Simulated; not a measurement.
Rock-salt SrS, treated with LDA (PAW).

Run with plane-wave cutoff 520 eV, 10×10×10 k mesh, Fermi–Dirac smearing 0.01 eV, scalar-relativistic PAW data made under PBE.

Pressure at four volumes; x = ln(V/25.725 Å³). One pressure is withheld.

```json
[
 {"V (Å³/atom)": "24.182", "x": "-0.0619", "P (GPa)": "?"},
 {"V (Å³/atom)": "24.696", "x": "-0.0408", "P (GPa)": "2.60"},
 {"V (Å³/atom)": "25.725", "x": "0.0000", "P (GPa)": "0.00"},
 {"V (Å³/atom)": "27.269", "x": "0.0583", "P (GPa)": "-3.00"}
]
```

Problem. Pass a parabola P(x) through the three rows shown, estimate the bulk modulus and its pressure derivative near zero pressure, and predict the withheld pressure.

Solution. Slopes between the rows: (0.00 − (2.60))/(0.0000 − (-0.0408)) = -63.73 and (-3.00 − (0.00))/(0.0583 − (0.0000)) = -51.46 GPa. Their difference over the span 0.0991 is c = 12.27/0.0991 = 123.8 GPa, so P(x) = 2.60 + (-63.73)(x − (-0.0408)) + 123.8 (x − (-0.0408))(x − (0.0000)). At the middle row B = −dP/dx = −[-63.73 + 123.8 × 0.0408] = 58.7 GPa, and B′ = dB/dP = 2c/B = 4.2. At x = -0.0619 the parabola gives 4.11 GPa; the run gives 4.13 GPa. The Birch–Murnaghan fit to the energies at all volumes has B0 = 58.4 GPa and B′ = 4.3.

The program is an electronic-structure code.
